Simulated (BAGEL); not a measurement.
# CH2F2 (difluoromethane) at HF/def2-SVP (density fitting with svp-jkfit, Cartesian functions)

What is the energy change on altering one bond length of CH2F2 (difluoromethane) at HF/def2-SVP (density fitting with svp-jkfit, Cartesian functions)? 

The results are computed with BAGEL 1.2.2.

4 further runs of the same task are left out: 2 that didn't finish, 2 set aside as unsound or not needed.

## 1. The system as given

CH2F2 has 5 atoms, charge 0, and is taken as a singlet. SMILES: `FCF`. Geometry: relaxed at PBE0-D4/def2-TZVP.

Bond lengths: F1–C2 1.351 Å, C2–F3 1.351 Å, C2–H4 1.093 Å, C2–H5 1.094 Å. Angles: F1–C2–F3 108.6°, F1–C2–H4 108.8°, F1–C2–H5 108.8°, F3–C2–H4 108.8°, F3–C2–H5 108.8°, H4–C2–H5 113.0°.

## 2. Energy and gradient at HF/def2-SVP (density fitting with svp-jkfit, Cartesian functions)

File job.json:

```json
{ "bagel": [

{
  "title": "molecule",
  "basis": "svp",
  "df_basis": "svp-jkfit",
  "cartesian": "true",
  "geometry": [
    { "atom": "F", "xyz": [    -2.02824305,     0.36131564,     1.31959575 ] },
    { "atom": "C", "xyz": [     0.01908623,    -0.03193637,    -0.15552446 ] },
    { "atom": "F", "xyz": [     2.06074634,    -0.33863892,     1.34775267 ] },
    { "atom": "H", "xyz": [    -0.26966392,    -1.76292550,    -1.24627438 ] },
    { "atom": "H", "xyz": [     0.31237173,     1.63310132,    -1.34378425 ] }
  ]
},

{
  "title": "force",
  "method": [
    {
      "title": "hf",
      "thresh": 1.0e-4
    }
  ]
}

]}
```

Launch:

```bash
$ BAGEL_NUM_THREADS=1 BAGEL job.json > job.out
```

Standard output:

```text
* using 1 threads per process

  ===============================================================
  ===============================================================

  Cartesian basis functions are used
  *** Geometry ***

  { "atom" : "F", "xyz" : [     -2.028243,      0.361316,      1.319596 ] },
  { "atom" : "C", "xyz" : [      0.019086,     -0.031936,     -0.155524 ] },
  { "atom" : "F", "xyz" : [      2.060746,     -0.338639,      1.347753 ] },
  { "atom" : "H", "xyz" : [     -0.269664,     -1.762925,     -1.246274 ] },
  { "atom" : "H", "xyz" : [      0.312372,      1.633101,     -1.343784 ] },

  Number of auxiliary basis functions:      315

  Since a DF basis is specified, we compute 2- and 3-index integrals:
    o Being stored without compression. Storage requirement is 0.008 GB

  Number of basis functions:       55
  Number of electrons      :       26

    * METHOD: MOLECULE                             0.07

  The gradients will be computed analytically.

  *** RHF ***

  === Nuclear Repulsion ===
    77.4682105578

      * DIIS with orbital gradients will be used.

  === RHF iteration (svp) ===
      0       -216.29441682          0.17831478           0.02
      1       -210.12399582          0.26053930           0.01
      2       -237.43326133          0.03496286           0.01
      3       -237.68164485          0.01223772           0.01
      4       -237.71107061          0.00434322           0.01
      5       -237.71639150          0.00099433           0.01
      6       -237.71675571          0.00021596           0.01
      7       -237.71677514          0.00005509           0.01
    * SCF iteration converged.

    * Permanent dipole moment:
           (   -0.001670,     0.025810,     0.887225) a.u.

  * Nuclear energy gradient

    o Atom   0
        x         -0.0166898939
        y          0.0031739222
        z          0.0107691986
    o Atom   1
        x          0.0000058450
        y         -0.0005725623
        z         -0.0170552337
    o Atom   2
        x          0.0166527642
        y         -0.0025320144
        z          0.0109949246
    o Atom   3
        x         -0.0007160963
        y         -0.0042971740
        z         -0.0022133423
    o Atom   4
        x          0.0007473810
        y          0.0042278285
        z         -0.0024955472
  * Gradient computed with                              0.31

    * METHOD: FORCE                                0.43

  ===============================================================
```

It took 0.63 s on 1 thread of Arm Neoverse V1, shared host.

## 3. The distorted shape, same level

File calc.json:

```json
{ "bagel": [

{
  "title": "molecule",
  "basis": "svp",
  "df_basis": "svp-jkfit",
  "cartesian": true,
  "geometry": [
    { "atom": "F", "xyz": [ -1.82406570,  0.33064349,  1.46993291 ] },
    { "atom": "C", "xyz": [  0.22326358, -0.06260852, -0.00518730 ] },
    { "atom": "F", "xyz": [  2.06074634, -0.33863892,  1.34775267 ] },
    { "atom": "H", "xyz": [ -0.06548657, -1.79359765, -1.09593722 ] },
    { "atom": "H", "xyz": [  0.51654908,  1.60242917, -1.19344709 ] }
  ]
},
{
  "title": "force",
  "method": [
    { "title": "hf", "thresh": 1.0e-4 }
  ]
}

]}
```

Launch:

```bash
$ BAGEL_NUM_THREADS=1 BAGEL calc.json > calc.out
```

Standard output:

```text
* using 1 threads per process

  ===============================================================
  ===============================================================

  Cartesian basis functions are used
  *** Geometry ***

  { "atom" : "F", "xyz" : [     -1.824066,      0.330643,      1.469933 ] },
  { "atom" : "C", "xyz" : [      0.223264,     -0.062609,     -0.005187 ] },
  { "atom" : "F", "xyz" : [      2.060746,     -0.338639,      1.347753 ] },
  { "atom" : "H", "xyz" : [     -0.065487,     -1.793598,     -1.095937 ] },
  { "atom" : "H", "xyz" : [      0.516549,      1.602429,     -1.193447 ] },

  Number of auxiliary basis functions:      315

  Since a DF basis is specified, we compute 2- and 3-index integrals:
    o Being stored without compression. Storage requirement is 0.008 GB

  Number of basis functions:       55
  Number of electrons      :       26

    * METHOD: MOLECULE                             0.07

  The gradients will be computed analytically.

  *** RHF ***

  === Nuclear Repulsion ===
    81.1211157942

      * DIIS with orbital gradients will be used.

  === RHF iteration (svp) ===
      0       -215.47284272          0.18207361           0.02
      1       -209.90926789          0.27645959           0.01
      2       -237.35740094          0.03948954           0.01
      3       -237.65273687          0.01466790           0.01
      4       -237.69459598          0.00561354           0.01
      5       -237.70259696          0.00122142           0.01
      6       -237.70305136          0.00043693           0.01
      7       -237.70311438          0.00012268           0.01
      8       -237.70312084          0.00002543           0.01
    * SCF iteration converged.

    * Permanent dipole moment:
           (   -0.233297,     0.060983,     0.729187) a.u.

  * Nuclear energy gradient

    o Atom   0
        x         -0.0003590018
        y          0.0002913635
        z          0.0078549492
    o Atom   1
        x          0.1016458724
        y         -0.0154302989
        z          0.0720455368
    o Atom   2
        x         -0.1181691823
        y          0.0177007179
        z         -0.0890411606
    o Atom   3
        x          0.0079534686
        y         -0.0041209328
        z          0.0046700853
    o Atom   4
        x          0.0089288431
        y          0.0015591504
        z          0.0044705894
  * Gradient computed with                              0.31

    * METHOD: FORCE                                0.45

  ===============================================================
```

Wall time 0.65 s (1 thread of Arm Neoverse V1, shared host).

## 4. Results

At HF/def2-SVP (density fitting with svp-jkfit, Cartesian functions):

| quantity | value |
| --- | --- |
| first shape: total energy | -237.71678 Eh |
| first shape: dipole moment | 2.26 D |
| first shape: largest force on an atom | 1.034 eV/Å |
| distorted shape: total energy | -237.70312 Eh |
| distorted shape: dipole moment | 1.95 D |
| distorted shape: largest force on an atom | 7.663 eV/Å |
| energy change with the C2–F3 bond shortened from 1.351 to 1.216 Å | 0.372 eV |

With the C2–F3 bond shortened from 1.351 to 1.216 Å the energy rises by 0.37 eV (8.6 kcal/mol). The first shape isn't relaxed at this level, so the change isn't measured from a minimum. The largest force (first shape) is 1.03 eV/Å: the shape isn't a stationary point for this species at this level.
